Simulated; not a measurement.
# Nudged elastic band run: C₂H₇Al

Input:

```yaml
crystal:
  periodic: [false, false, false]
  atoms:
    - { symbol: Al, position_ang: [0.126059, -0.087136, 0.461728] }
    - { symbol: H, position_ang: [-0.21698, -0.303174, 2.007504] }
    - { symbol: C, position_ang: [2.008337, 0.031368, -0.067888] }
    - { symbol: H, position_ang: [2.554196, -0.885994, 0.215367] }
    - { symbol: H, position_ang: [2.153146, 0.187382, -1.148495] }
    - { symbol: H, position_ang: [2.515781, 0.856492, 0.462457] }
    - { symbol: C, position_ang: [-1.357704, 0.038388, -0.81043] }
    - { symbol: H, position_ang: [-1.911345, -0.916883, -0.851507] }
    - { symbol: H, position_ang: [-2.093331, 0.797341, -0.49193] }
    - { symbol: H, position_ang: [-1.041459, 0.282118, -1.836906] }
basis:
  gaussian: { orbitals: def2-SVP }
hamiltonian:
  xc: pbe0
  dispersion: d4
neb:
  order_check: false
  images: 9
  f_tol: 0.03
  max_iterations: 60
  final_atoms:
    - { symbol: Al, position_ang: [-1.37611026, -1.0096737, 0.91703829] }
    - { symbol: H, position_ang: [1.61578172, 0.19287801, 1.35857641] }
    - { symbol: C, position_ang: [2.04165756, 0.24441881, 0.34613067] }
    - { symbol: H, position_ang: [2.06924215, -0.76310254, -0.09133116] }
    - { symbol: H, position_ang: [1.43091362, 0.90455287, -0.28402344] }
    - { symbol: H, position_ang: [3.06448041, 0.63991439, 0.40713169] }
    - { symbol: C, position_ang: [-1.50571328, -0.18128894, -0.89668045] }
    - { symbol: H, position_ang: [-2.46355577, -0.42863384, -1.39248286] }
    - { symbol: H, position_ang: [-1.44276159, 0.92273759, -0.85402445] }
    - { symbol: H, position_ang: [-0.69723456, -0.52190065, -1.57043471] }
  initial_path:
    images:
      - { positions_ang: [[0.126059, -0.087136, 0.461728], [-0.21698, -0.303174, 2.007504], [2.008337, 0.031368, -0.067888], [2.554196, -0.885994, 0.215367], [2.153146, 0.187382, -1.148495], [2.515781, 0.856492, 0.462457], [-1.357704, 0.038388, -0.81043], [-1.911345, -0.916883, -0.851507], [-2.093331, 0.797341, -0.49193], [-1.041459, 0.282118, -1.836906]] }
      - { positions_ang: [[0.10076601, -0.07153968, 0.3692336], [0.03004508, -0.24611238, 1.89292553], [2.03327954, 0.02976752, 0.02454504], [2.53989118, -0.91138385, 0.21321915], [2.1203497, 0.25943612, -1.0334789], [2.59083858, 0.79803388, 0.56964595], [-1.42694794, 0.02630591, -0.8463334], [-1.97847656, -0.9269407, -0.83726874], [-2.13971661, 0.8058837, -0.52735723], [-1.13332897, 0.23645148, -1.885231]] }
      - { positions_ang: [[0.07547302, -0.05594336, 0.27673921], [0.27707016, -0.18905076, 1.77834706], [2.05822207, 0.02816705, 0.11697807], [2.52558637, -0.93677369, 0.21107131], [2.08755339, 0.33149023, -0.91846281], [2.66589617, 0.73957576, 0.6768349], [-1.49619189, 0.01422381, -0.88223681], [-2.04560813, -0.93699841, -0.82303047], [-2.18610223, 0.81442641, -0.56278446], [-1.22519894, 0.19078496, -1.93355601]] }
      - { positions_ang: [[0.05018003, -0.04034704, 0.18424481], [0.52409525, -0.13198914, 1.6637686], [2.08316461, 0.02656657, 0.20941111], [2.51128155, -0.96216354, 0.20892346], [2.05475709, 0.40354435, -0.80344671], [2.74095375, 0.68111765, 0.78402385], [-1.56543583, 0.00214172, -0.91814021], [-2.11273969, -0.94705611, -0.80879221], [-2.23248784, 0.82296911, -0.59821169], [-1.31706891, 0.14511845, -1.98188101]] }
      - { positions_ang: [[0.02488704, -0.02475072, 0.09175041], [0.77112033, -0.07492752, 1.54919013], [2.10810715, 0.02496609, 0.30184415], [2.49697673, -0.98755339, 0.20677561], [2.02196079, 0.47559847, -0.68843061], [2.81601134, 0.62265953, 0.8912128], [-1.63467978, -0.00994038, -0.95404361], [-2.17987126, -0.95711382, -0.79455395], [-2.27887345, 0.83151182, -0.63363891], [-1.40893888, 0.09945193, -2.03020601]] }
      - { positions_ang: [[-0.00040595, -0.0091544, -0.00074399], [1.01814541, -0.01786591, 1.43461166], [2.13304969, 0.02336561, 0.39427719], [2.48267191, -1.01294324, 0.20462777], [1.98916448, 0.54765258, -0.57341452], [2.89106892, 0.56420141, 0.99840175], [-1.70392372, -0.02202247, -0.98994701], [-2.24700282, -0.96717152, -0.78031569], [-2.32525907, 0.84005452, -0.66906614], [-1.50080885, 0.05378541, -2.07853102]] }
      - { positions_ang: [[-0.27554682, -0.20925826, 0.18281247], [1.13767267, 0.02428288, 1.41940461], [2.11477126, 0.06757625, 0.38464788], [2.39998596, -0.9629751, 0.14543598], [1.87751431, 0.61903264, -0.5155363], [2.92575122, 0.57934401, 0.88014774], [-1.66428163, -0.05387577, -0.9712937], [-2.29031341, -0.85946399, -0.90274912], [-2.14875957, 0.85659114, -0.7060578], [-1.34009399, -0.0613518, -1.97691176]] }
      - { positions_ang: [[-0.55068768, -0.40936212, 0.36636892], [1.25719994, 0.06643166, 1.40419756], [2.09649283, 0.11178689, 0.37501858], [2.31730001, -0.91300696, 0.08624419], [1.76586414, 0.6904127, -0.45765809], [2.96043352, 0.5944866, 0.76189373], [-1.62463954, -0.08572906, -0.95264039], [-2.333624, -0.75175645, -1.02518255], [-1.97226008, 0.87312775, -0.74304947], [-1.17937913, -0.17648901, -1.87529249]] }
      - { positions_ang: [[-0.82582854, -0.60946598, 0.54992538], [1.3767272, 0.10858044, 1.38899051], [2.07821441, 0.15599753, 0.36538928], [2.23461405, -0.86303882, 0.02705241], [1.65421397, 0.76179276, -0.39977987], [2.99511581, 0.6096292, 0.64363972], [-1.58499745, -0.11758236, -0.93398707], [-2.37693459, -0.64404891, -1.14761599], [-1.79576058, 0.88966436, -0.78004113], [-1.01866428, -0.29162623, -1.77367323]] }
      - { positions_ang: [[-1.1009694, -0.80956984, 0.73348184], [1.49625446, 0.15072923, 1.37378346], [2.05993598, 0.20020817, 0.35575998], [2.1519281, -0.81307068, -0.03213938], [1.54256379, 0.83317282, -0.34190166], [3.02979811, 0.6247718, 0.5253857], [-1.54535537, -0.14943565, -0.91533376], [-2.42024518, -0.53634138, -1.27004942], [-1.61926108, 0.90620098, -0.81703279], [-0.85794942, -0.40676344, -1.67205397]] }
      - { positions_ang: [[-1.37611026, -1.0096737, 0.91703829], [1.61578172, 0.19287801, 1.35857641], [2.04165756, 0.24441881, 0.34613067], [2.06924215, -0.76310254, -0.09133116], [1.43091362, 0.90455287, -0.28402344], [3.06448041, 0.63991439, 0.40713169], [-1.50571328, -0.18128894, -0.89668045], [-2.46355577, -0.42863384, -1.39248286], [-1.44276159, 0.92273759, -0.85402445], [-0.69723456, -0.52190065, -1.57043471]] }
```

Command:

```bash
$ dft run input.yaml --threads 1 --pin off --max-ram 2048MiB --backend cpu --events-out ev --progress --plain --runs-dir out
```

Output, in part (warnings, iteration lines, the closing report on the highest movable image, with atoms numbered from 0):

```
NEB end point (image 0): max|allowed force component| = 1.100e-2 eV/Å (the criterion of neb.relax_end_points is 1.000e-2)
NEB end point (image 10): max|allowed force component| = 2.540e-2 eV/Å (the criterion of neb.relax_end_points is 1.000e-2)
NEB iter   1: max|band force component| = 5.329e0 eV/Å  barrier→ = 5.2499 eV  barrier← = 4.2329 eV  Δτ_max = 0.2000 Å  (297 SCF iters)
NEB iter   2: max|band force component| = 2.388e0 eV/Å  barrier→ = 4.4249 eV  barrier← = 3.4079 eV  Δτ_max = 0.2000 Å  (243 SCF iters)
NEB iter   3: max|band force component| = 2.084e0 eV/Å  barrier→ = 3.9200 eV  barrier← = 2.9030 eV  Δτ_max = 0.2000 Å  (228 SCF iters)
NEB iter   4: max|band force component| = 1.436e0 eV/Å  barrier→ = 3.4368 eV  barrier← = 2.4198 eV  Δτ_max = 0.1927 Å  (218 SCF iters)
NEB iter   5: max|band force component| = 8.768e-1 eV/Å  barrier→ = 2.8206 eV  barrier← = 1.8036 eV  Δτ_max = 0.2000 Å  (213 SCF iters)
NEB iter   6: max|band force component| = 1.516e0 eV/Å  barrier→ = 3.2352 eV  barrier← = 2.2182 eV  Δτ_max = 0.1004 Å  (213 SCF iters)
NEB iter   7: max|band force component| = 5.869e-1 eV/Å  barrier→ = 3.0999 eV  barrier← = 2.0829 eV  Δτ_max = 0.2000 Å  (212 SCF iters)
NEB iter   8: max|band force component| = 9.846e-1 eV/Å  barrier→ = 2.6244 eV  barrier← = 1.6074 eV  Δτ_max = 0.1006 Å  (214 SCF iters)
NEB iter   9: max|band force component| = 2.225e0 eV/Å  barrier→ = 2.6575 eV  barrier← = 1.6405 eV  CI = image 5  Δτ_max = 0.1999 Å  (214 SCF iters)
NEB iter  10: max|band force component| = 2.274e0 eV/Å  barrier→ = 2.7594 eV  barrier← = 1.7424 eV  CI = image 5  Δτ_max = 0.1999 Å  (214 SCF iters)
NEB iter  11: max|band force component| = 2.236e0 eV/Å  barrier→ = 2.9118 eV  barrier← = 1.8948 eV  CI = image 5  Δτ_max = 0.2000 Å  (214 SCF iters)
NEB iter  12: max|band force component| = 1.972e0 eV/Å  barrier→ = 3.3150 eV  barrier← = 2.2980 eV  CI = image 5  Δτ_max = 0.1987 Å  (217 SCF iters)
NEB iter  13: max|band force component| = 9.475e-1 eV/Å  barrier→ = 3.2183 eV  barrier← = 2.2013 eV  CI = image 5  Δτ_max = 0.1574 Å  (207 SCF iters)
NEB iter  14: max|band force component| = 2.802e-1 eV/Å  barrier→ = 3.1474 eV  barrier← = 2.1304 eV  CI = image 5  Δτ_max = 0.0845 Å  (209 SCF iters)
NEB iter  15: max|band force component| = 8.547e-2 eV/Å  barrier→ = 3.1409 eV  barrier← = 2.1239 eV  CI = image 5  Δτ_max = 0.1110 Å  (196 SCF iters)
NEB iter  16: max|band force component| = 1.402e-1 eV/Å  barrier→ = 3.1366 eV  barrier← = 2.1196 eV  CI = image 5  Δτ_max = 0.0555 Å  (191 SCF iters)
NEB iter  17: max|band force component| = 9.505e-2 eV/Å  barrier→ = 3.1344 eV  barrier← = 2.1174 eV  CI = image 5  Δτ_max = 0.0556 Å  (199 SCF iters)
NEB iter  18: max|band force component| = 8.532e-2 eV/Å  barrier→ = 3.1319 eV  barrier← = 2.1149 eV  CI = image 5  Δτ_max = 0.0556 Å  (200 SCF iters)
NEB iter  19: max|band force component| = 8.478e-2 eV/Å  barrier→ = 3.1293 eV  barrier← = 2.1123 eV  CI = image 5  Δτ_max = 0.0556 Å  (200 SCF iters)
NEB iter  20: max|band force component| = 8.386e-2 eV/Å  barrier→ = 3.1268 eV  barrier← = 2.1098 eV  CI = image 5  Δτ_max = 0.1113 Å  (198 SCF iters)
NEB iter  21: max|band force component| = 8.465e-2 eV/Å  barrier→ = 3.1228 eV  barrier← = 2.1058 eV  CI = image 5  Δτ_max = 0.1112 Å  (202 SCF iters)
NEB iter  22: max|band force component| = 8.705e-2 eV/Å  barrier→ = 3.1208 eV  barrier← = 2.1038 eV  CI = image 5  Δτ_max = 0.1109 Å  (203 SCF iters)
NEB iter  23: max|band force component| = 5.637e-2 eV/Å  barrier→ = 3.1202 eV  barrier← = 2.1032 eV  CI = image 5  Δτ_max = 0.1110 Å  (201 SCF iters)
NEB iter  24: max|band force component| = 4.305e-2 eV/Å  barrier→ = 3.1198 eV  barrier← = 2.1028 eV  CI = image 5  Δτ_max = 0.0670 Å  (194 SCF iters)
NEB iter  25: max|band force component| = 1.475e-1 eV/Å  barrier→ = 3.1196 eV  barrier← = 2.1026 eV  CI = image 5  Δτ_max = 0.0334 Å  (197 SCF iters)
NEB iter  26: max|band force component| = 5.707e-2 eV/Å  barrier→ = 3.1195 eV  barrier← = 2.1025 eV  CI = image 5  Δτ_max = 0.0271 Å  (195 SCF iters)
NEB iter  27: max|band force component| = 1.707e-2 eV/Å  barrier→ = 3.1193 eV  barrier← = 2.1023 eV  CI = image 5  Δτ_max = 0.0000 Å  (405 SCF iters)
Total energy: -8772.59412320 eV, -322.3868877498 hartree
Atom 0 at    -0.352898    -0.261447     0.938490 Å, force     0.009996     0.004234    -0.004252 eV/Å
Atom 1 at     1.059328    -0.101045     1.645248 Å, force    -0.006320    -0.001157     0.005445 eV/Å
Atom 2 at     1.671217     0.192801     0.085964 Å, force     0.005124    -0.003997     0.001453 eV/Å
Atom 3 at     1.769949    -0.646551    -0.625948 Å, force    -0.000749     0.001996     0.001475 eV/Å
Atom 4 at     1.467941     1.135787    -0.452221 Å, force    -0.001592    -0.000143     0.002996 eV/Å
Atom 5 at     2.615715     0.297085     0.639062 Å, force     0.005058     0.002063    -0.005213 eV/Å
Atom 6 at    -1.255398    -0.173606    -0.804698 Å, force    -0.012653    -0.004326    -0.002676 eV/Å
Atom 7 at    -2.331044    -0.393984    -0.752749 Å, force    -0.001558     0.000641    -0.004327 eV/Å
Atom 8 at    -1.125335     0.836053    -1.230473 Å, force     0.001939    -0.000695     0.002463 eV/Å
Atom 9 at    -0.782775    -0.885191    -1.502774 Å, force     0.000755     0.001383     0.002637 eV/Å
Dipole moment:    -0.009967     0.031471    -0.250385 e Å
```

The run converged. Neighbouring images differ by up to 2.4 eV, so the band resolves the path poorly. A vibrational analysis at the climbing image gives one clearly imaginary mode, 1294i cm⁻¹: a first-order saddle point. The orbitals stay closed-shell, which can raise the energy where a bond breaks towards radicals; this wasn't checked here.

Final band (atoms are numbered from 1 in the order of the input):

| image | path coordinate (Å) | energy (eV) | Al1–H2 (Å) | Al1–C3 (Å) | H2–C3 (Å) |
| --- | --- | --- | --- | --- | --- |
| 0 | 0.00 | 0.00 | 1.60 | 1.96 | 3.06 |
| 1 | 0.96 | 0.00 | 1.60 | 1.96 | 3.07 |
| 2 | 1.92 | 0.00 | 1.60 | 1.96 | 3.09 |
| 3 | 2.89 | 0.01 | 1.60 | 1.96 | 3.08 |
| 4 | 3.85 | 0.70 | 1.56 | 1.93 | 2.59 |
| 5 | 4.81 | 3.12 | 1.59 | 2.24 | 1.70 |
| 6 | 5.33 | 1.82 | 1.82 | 2.50 | 1.22 |
| 7 | 5.85 | 1.11 | 2.27 | 3.01 | 1.11 |
| 8 | 6.38 | 1.02 | 2.74 | 3.45 | 1.10 |
| 9 | 6.90 | 1.02 | 3.08 | 3.67 | 1.10 |
| 10 | 7.42 | 1.02 | 3.25 | 3.69 | 1.10 |

Run time: 10 min on 1 thread of Arm Neoverse V1, on a shared host, peak memory 0.15 GiB.
